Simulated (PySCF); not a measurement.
**C3H4O (cyclopropanone): levels of theory compared**

Aim: a comparison of 6 runs (HF/STO-3G, HF/3-21G, B3LYP/6-31G*, B2PLYP/6-311+G**, wB97M-V/6-311+G**, SCS-MP2/6-311+G**) of C3H4O (cyclopropanone). 

The calculation is run with PySCF 2.14.0.

3 further runs of the same task are left out: 3 set aside as unsound or not needed.

**1. The structure to begin with**

C3H4O: 8 atoms, total charge 0, spin state singlet. As SMILES, `O=C1CC1`. The coordinates come from a PBE0-D4/def2-TZVP relaxation.

Bond lengths: O1–C2 1.191 Å, C2–C3 1.461 Å, C2–C4 1.461 Å, C3–C4 1.559 Å, C3–H5 1.085 Å, C3–H6 1.085 Å, C4–H7 1.085 Å, C4–H8 1.085 Å. Some angles: O1–C2–C3 147.8°, O1–C2–C4 147.8°, C3–C2–C4 64.5°, C2–C3–C4 57.8°, C2–C4–C3 57.8°, C2–C3–H5 118.8°, C2–C3–H6 118.8°, C4–C3–H5 117.6°, C4–C3–H6 117.6°, C2–C4–H7 118.8°.

**2. A single-point energy at HF/STO-3G (run 1)**

geometry.xyz reads:

```xyz
8

O     -1.866360     0.508710     0.864370
C     -0.817550     0.222830     0.378650
C      0.531030     0.648400     0.010540
C      0.011210    -0.796200    -0.261680
H      0.656030     1.307070    -0.842670
H      1.269970     0.777560     0.794590
H     -0.199200    -1.069440    -1.290510
H      0.414850    -1.598930     0.346710
```

input.py reads:

```python
from pyscf import gto, scf

mol = gto.M(
    atom='geometry.xyz',
    charge=0,
    verbose=4,
    basis='sto-3g',
    max_memory=1860,
)

mf = scf.RHF(mol)
mf.conv_tol = 1e-10
mf.kernel()
if not mf.converged:
    mf = mf.newton().run(mf.mo_coeff, mf.mo_occ)

e_final = mf.e_tot
print('Final energy', e_final)
```

The run is started by

```console
$ OMP_NUM_THREADS=1 python input.py
```

The log of the run:

```text
PySCF version 2.14.0

[INPUT] num. atoms = 8
[INPUT] num. electrons = 30
[INPUT] charge = 0
[INPUT] spin (= nelec alpha-beta = 2S) = 0
[INPUT] symmetry False subgroup None
[INPUT] Mole.unit = angstrom
[INPUT] Symbol           X                Y                Z      unit          X                Y                Z       unit  Magmom
[INPUT]  1 O     -1.866360000000   0.508710000000   0.864370000000 AA   -3.526909249843   0.961322576827   1.633422570290 Bohr   0.0
[INPUT]  2 C     -0.817550000000   0.222830000000   0.378650000000 AA   -1.544945593138   0.421087672337   0.715544797067 Bohr   0.0
[INPUT]  3 C      0.531030000000   0.648400000000   0.010540000000 AA    1.003501263928   1.225298419168   0.019917713353 Bohr   0.0
[INPUT]  4 C      0.011210000000  -0.796200000000  -0.261680000000 AA    0.021183829856  -1.504599940379  -0.494503532276 Bohr   0.0
[INPUT]  5 H      0.656030000000   1.307070000000  -0.842670000000 AA    1.239717029498   2.470004325635  -1.592415513387 Bohr   0.0
[INPUT]  6 H      1.269970000000   0.777560000000   0.794590000000 AA    2.399895486414   1.469375445417   1.501557481318 Bohr   0.0
[INPUT]  7 H     -0.199200000000  -1.069440000000  -1.290510000000 AA   -0.376433444013  -2.020948706655  -2.438710461012 Bohr   0.0
[INPUT]  8 H      0.414850000000  -1.598930000000   0.346710000000 AA    0.783952882776  -3.021539792351   0.655186944648 Bohr   0.0

nuclear repulsion = 109.322715379707
number of shells = 16
number of NR pGTOs = 72
number of NR cGTOs = 24
basis = sto-3g
ecp = {}

******** <class 'pyscf.scf.hf.RHF'> ********
method = RHF
initial guess = minao
damping factor = 0
level_shift factor = 0
DIIS = <class 'pyscf.scf.diis.CDIIS'>
diis_start_cycle = 1
diis_space = 8
diis_damp = 0
SCF conv_tol = 1e-10
SCF conv_tol_grad = None
SCF max_cycles = 50
direct_scf = True
direct_scf_tol = 1e-13
Set gradient conv threshold to 1e-05
Initial guess from minao.
init E= -189.372182483507
  HOMO = -0.175692313012798  LUMO = 0.107781217836468  gap/eV = 7.71371
cycle= 1 E= -188.14681989331  delta_E= 1.23  |g|= 0.62  |ddm|=  3.7
  HOMO = -0.17932109586541  LUMO = 0.272563840552277  gap/eV = 12.29642
cycle= 2 E= -188.231290398517  delta_E= -0.0845  |g|= 0.486  |ddm|= 1.26
  HOMO = -0.283117753516275  LUMO = 0.265880613030147  gap/eV = 14.93901
cycle= 3 E= -188.290629767373  delta_E= -0.0593  |g|= 0.0516  |ddm|= 0.533
  HOMO = -0.30309225212557  LUMO = 0.275837394539136  gap/eV = 15.75348
cycle= 4 E= -188.292743608951  delta_E= -0.00211  |g|= 0.0182  |ddm|= 0.137
  HOMO = -0.304161992936453  LUMO = 0.274523241791773  gap/eV = 15.74683
cycle= 5 E= -188.293005944625  delta_E= -0.000262  |g|= 0.00693  |ddm|= 0.0505
  HOMO = -0.305463390598606  LUMO = 0.275622176276643  gap/eV = 15.81214
cycle= 6 E= -188.293035404697  delta_E= -2.95e-05  |g|= 0.00137  |ddm|= 0.0195
  HOMO = -0.306015266325747  LUMO = 0.275595722765923  gap/eV = 15.82644
cycle= 7 E= -188.293036212347  delta_E= -8.08e-07  |g|= 0.000252  |ddm|= 0.00306
  HOMO = -0.305960176522306  LUMO = 0.27554626681549  gap/eV = 15.82360
cycle= 8 E= -188.293036255634  delta_E= -4.33e-08  |g|= 2.81e-05  |ddm|= 0.000772
  HOMO = -0.305954002954685  LUMO = 0.275559456576207  gap/eV = 15.82379
cycle= 9 E= -188.293036256158  delta_E= -5.23e-10  |g|= 3.24e-06  |ddm|= 9.49e-05
  HOMO = -0.305954983811614  LUMO = 0.275557727920161  gap/eV = 15.82377
cycle= 10 E= -188.293036256164  delta_E= -6.54e-12  |g|= 6.2e-07  |ddm|= 8.53e-06
  HOMO = -0.305954965820243  LUMO = 0.275557724287162  gap/eV = 15.82377
Extra cycle  E= -188.293036256164  delta_E= -5.68e-14  |g|= 2.43e-07  |ddm|= 1.26e-06
converged SCF energy = -188.293036256164
Final energy -188.29303625616416
```

Wall time 0.52 s (1 thread of Arm Neoverse V2, shared host); peak memory 0.099 GiB.

**3. The energy at HF/3-21G (run 2)**

input.xyz reads:

```xyz
8
C3H4O
O     -1.866360     0.508710     0.864370
C     -0.817550     0.222830     0.378650
C      0.531030     0.648400     0.010540
C      0.011210    -0.796200    -0.261680
H      0.656030     1.307070    -0.842670
H      1.269970     0.777560     0.794590
H     -0.199200    -1.069440    -1.290510
H      0.414850    -1.598930     0.346710
```

run.py reads:

```python
# O=C1CC1
from pyscf import gto, scf

molecule = gto.M(
    atom='input.xyz',
    basis='3-21g',
    charge=0,
    verbose=4,
    max_memory=1860,
)

hf = scf.RHF(molecule)
hf.conv_tol = 1e-10
hf.kernel()
if not hf.converged:
    hf = hf.newton().run(hf.mo_coeff, hf.mo_occ)

e_final = hf.e_tot
print(f'total energy: {e_final:.8f} hartree')
```

The run is started by

```console
$ OMP_NUM_THREADS=1 python run.py
```

The log of the run:

```text
PySCF version 2.14.0

[INPUT] num. atoms = 8
[INPUT] num. electrons = 30
[INPUT] charge = 0
[INPUT] spin (= nelec alpha-beta = 2S) = 0
[INPUT] symmetry False subgroup None
[INPUT] Mole.unit = angstrom
[INPUT] Symbol           X                Y                Z      unit          X                Y                Z       unit  Magmom
[INPUT]  1 O     -1.866360000000   0.508710000000   0.864370000000 AA   -3.526909249843   0.961322576827   1.633422570290 Bohr   0.0
[INPUT]  2 C     -0.817550000000   0.222830000000   0.378650000000 AA   -1.544945593138   0.421087672337   0.715544797067 Bohr   0.0
[INPUT]  3 C      0.531030000000   0.648400000000   0.010540000000 AA    1.003501263928   1.225298419168   0.019917713353 Bohr   0.0
[INPUT]  4 C      0.011210000000  -0.796200000000  -0.261680000000 AA    0.021183829856  -1.504599940379  -0.494503532276 Bohr   0.0
[INPUT]  5 H      0.656030000000   1.307070000000  -0.842670000000 AA    1.239717029498   2.470004325635  -1.592415513387 Bohr   0.0
[INPUT]  6 H      1.269970000000   0.777560000000   0.794590000000 AA    2.399895486414   1.469375445417   1.501557481318 Bohr   0.0
[INPUT]  7 H     -0.199200000000  -1.069440000000  -1.290510000000 AA   -0.376433444013  -2.020948706655  -2.438710461012 Bohr   0.0
[INPUT]  8 H      0.414850000000  -1.598930000000   0.346710000000 AA    0.783952882776  -3.021539792351   0.655186944648 Bohr   0.0

nuclear repulsion = 109.322715379707
number of shells = 28
number of NR pGTOs = 72
number of NR cGTOs = 44
basis = 3-21g
ecp = {}

******** <class 'pyscf.scf.hf.RHF'> ********
method = RHF
initial guess = minao
damping factor = 0
level_shift factor = 0
DIIS = <class 'pyscf.scf.diis.CDIIS'>
diis_start_cycle = 1
diis_space = 8
diis_damp = 0
SCF conv_tol = 1e-10
SCF conv_tol_grad = None
SCF max_cycles = 50
direct_scf = True
direct_scf_tol = 1e-13
Set gradient conv threshold to 1e-05
Initial guess from minao.
init E= -190.587481589939
  HOMO = -0.232068013182431  LUMO = 0.0186098484574173  gap/eV = 6.82129
cycle= 1 E= -189.529981186116  delta_E= 1.06  |g|= 0.683  |ddm|= 2.89
  HOMO = -0.323655183263432  LUMO = 0.104554052703546  gap/eV = 11.65217
cycle= 2 E= -189.587400868587  delta_E= -0.0574  |g|= 0.596  |ddm|=  1.3
  HOMO = -0.377277778200352  LUMO = 0.123450049464155  gap/eV = 13.62550
cycle= 3 E= -189.650745841162  delta_E= -0.0633  |g|= 0.0518  |ddm|= 0.658
  HOMO = -0.373885476250788  LUMO = 0.143455354909107  gap/eV = 14.07756
cycle= 4 E= -189.652443373456  delta_E= -0.0017  |g|= 0.0194  |ddm|= 0.126
  HOMO = -0.380338006903987  LUMO = 0.140210125857175  gap/eV = 14.16484
cycle= 5 E= -189.652691626739  delta_E= -0.000248  |g|= 0.00948  |ddm|= 0.058
  HOMO = -0.380893022531126  LUMO = 0.141727620194582  gap/eV = 14.22123
cycle= 6 E= -189.652759590843  delta_E= -6.8e-05  |g|= 0.00241  |ddm|= 0.037
  HOMO = -0.381198970560878  LUMO = 0.141986434193474  gap/eV = 14.23660
cycle= 7 E= -189.652762601827  delta_E= -3.01e-06  |g|= 0.000393  |ddm|= 0.00645
  HOMO = -0.381258136950817  LUMO = 0.141930271040037  gap/eV = 14.23668
cycle= 8 E= -189.652762673989  delta_E= -7.22e-08  |g|= 0.000122  |ddm|= 0.000784
  HOMO = -0.381237055741338  LUMO = 0.141918235445145  gap/eV = 14.23578
cycle= 9 E= -189.652762681046  delta_E= -7.06e-09  |g|= 2.71e-05  |ddm|= 0.000264
  HOMO = -0.381237487281851  LUMO = 0.141920241358424  gap/eV = 14.23585
cycle= 10 E= -189.652762681551  delta_E= -5.05e-10  |g|= 4.23e-06  |ddm|= 8.75e-05
  HOMO = -0.381237946030314  LUMO = 0.141919699370475  gap/eV = 14.23584
cycle= 11 E= -189.652762681559  delta_E= -7.84e-12  |g|= 8.51e-07  |ddm|= 1.28e-05
  HOMO = -0.381237794140558  LUMO = 0.141919778130495  gap/eV = 14.23584
Extra cycle  E= -189.652762681558  delta_E= 1.14e-13  |g|= 4.91e-07  |ddm|= 1.53e-06
converged SCF energy = -189.652762681558
total energy: -189.65276268 hartree
```

Run time: 0.54 s. Hardware: 1 thread of Arm Neoverse V2, shared host; peak memory 0.1 GiB.

Run 3 isn't shown in full; the table further down has it.

**4. The energy at B2PLYP/6-311+G(d,p) (run 4)**

job.py reads:

```python
from pyscf import gto, dft, mp

molecule = gto.M(
    atom='''
O       -1.866360       0.508710       0.864370
C       -0.817550       0.222830       0.378650
C        0.531030       0.648400       0.010540
C        0.011210      -0.796200      -0.261680
H        0.656030       1.307070      -0.842670
H        1.269970       0.777560       0.794590
H       -0.199200      -1.069440      -1.290510
H        0.414850      -1.598930       0.346710
''',
    max_memory=1860,
    basis='6-311+g**',
    verbose=4,
)

mf = dft.RKS(molecule)
mf.xc = '0.53*HF + 0.47*B88, 0.73*LYP'
mf.grids.level = 5
mf.conv_tol = 1e-10
mf.kernel()
if not mf.converged:
    mf = mf.newton().run(mf.mo_coeff, mf.mo_occ)

pt = mp.MP2(mf, frozen=4).run()
e_final = mf.e_tot + 0.27 * pt.e_corr
print('PT2 part  %.8f' % (0.27 * pt.e_corr))
print(f'total energy: {e_final:.8f} hartree')
```

The run is started by

```console
$ OMP_NUM_THREADS=1 python job.py
```

The log of the run:

```text
PySCF version 2.14.0

[... 80 lines left out ...]
converged SCF energy = -191.544956919762
[... 1 line left out ...]
******** <class 'pyscf.mp.mp2.RMP2'> ********
nocc = 11, nmo = 108
frozen orbitals 4
E(RMP2) = -192.308881558903  E_corr = -0.76392463914034
E(SCS-RMP2) = -192.291185165938  E_corr = -0.746228246175866
E_corr(same-spin) = -0.196709216299087
E_corr(oppo-spin) = -0.567215422841253
PT2 part  -0.20625965
total energy: -191.75121657 hartree
```

Run time: 22 s. Hardware: 1 thread of Arm Neoverse V2, shared host; peak memory 0.59 GiB.

Run 5 isn't shown in full; the table further down has it.

**5. The energy at SCS-MP2/6-311+G(d,p) (run 6)**

job.py reads:

```python
from pyscf import gto, mp

mol = gto.M(
    atom='''
O   -1.866360   0.508710   0.864370
C   -0.817550   0.222830   0.378650
C    0.531030   0.648400   0.010540
C    0.011210  -0.796200  -0.261680
H    0.656030   1.307070  -0.842670
H    1.269970   0.777560   0.794590
H   -0.199200  -1.069440  -1.290510
H    0.414850  -1.598930   0.346710
''',
    verbose=3,
    basis='6-311+g**',
    charge=0,
    max_memory=1860,
)

mf = mol.RHF()
mf.conv_tol = 1e-10
mf.kernel()
if not mf.converged:
    mf = mf.newton().run(mf.mo_coeff, mf.mo_occ)

pt = mp.MP2(mf, frozen=4).run()
e_final = mf.e_tot + 1.2 * pt.e_corr_os + pt.e_corr_ss / 3
print('Final energy', e_final)
```

The run is started by

```console
$ OMP_NUM_THREADS=1 python job.py
```

The log of the run:

```text
converged SCF energy = -190.777063751038
E(RMP2) = -191.396142439945  E_corr = -0.6190786889062
E(SCS-RMP2) = -191.383166878281  E_corr = -0.606103127242829
Final energy -191.38316687828114
```

Wall time 3.3 s (1 thread of Arm Neoverse V2, shared host); peak memory 0.33 GiB.

**6. The series**

```tsv
run	level	integration grid	frozen core orbitals	energy (Eh)	dipole moment (D) of the reference	HOMO energy (eV)	LUMO energy (eV)	wall time
1	HF/STO-3G	–	–	-188.293036	1.70	-8.33	7.50	0.52 s
2	HF/3-21G	–	–	-189.652763	2.99	-10.37	3.86	0.54 s
3	B3LYP/6-31G* (spherical functions)	5	–	-191.876688	2.72	-6.40	-0.80	10 s
4	B2PLYP/6-311+G**	5	4	-191.751217	3.22	-8.39	0.55	22 s
5	wB97M-V/6-311+G**	5	–	-191.860154	3.06	-9.36	1.06	98 s
6	SCS-MP2/6-311+G**	–	4	-191.383167	3.45	-10.62	1.83	3.3 s
```

**7. Outcome**

| quantity | value |
| --- | --- |
| run 6: total energy | -191.38317 Eh |
| run 6: dipole moment (Hartree–Fock density) | 3.45 D |
| run 6: HOMO energy (Hartree–Fock orbitals) | -10.62 eV |
| run 6: LUMO energy (Hartree–Fock orbitals) | 1.83 eV |
| run 6: HOMO–LUMO gap (Hartree–Fock orbitals) | 12.45 eV |
| run 6: correlation energy (4 core orbitals frozen) | -606.1 mEh |

Over runs 1, 2, 3, 4, 5 the dipole moment (its size) runs from 1.70 D (HF/STO-3G) to 3.22 D (B2PLYP/6-311+G**). The two ends differ in method and basis. A double hybrid's value is that of its SCF part. Over runs 1, 2, 3, 4, 5 the HOMO–LUMO gap runs from 5.60 eV (B3LYP/6-31G*) to 15.82 eV (HF/STO-3G). Totals of different functionals can't be ranked against each other. In run 1 the basis is minimal, so the values are rough. All runs together took 2.2 min, the longest 98 s.
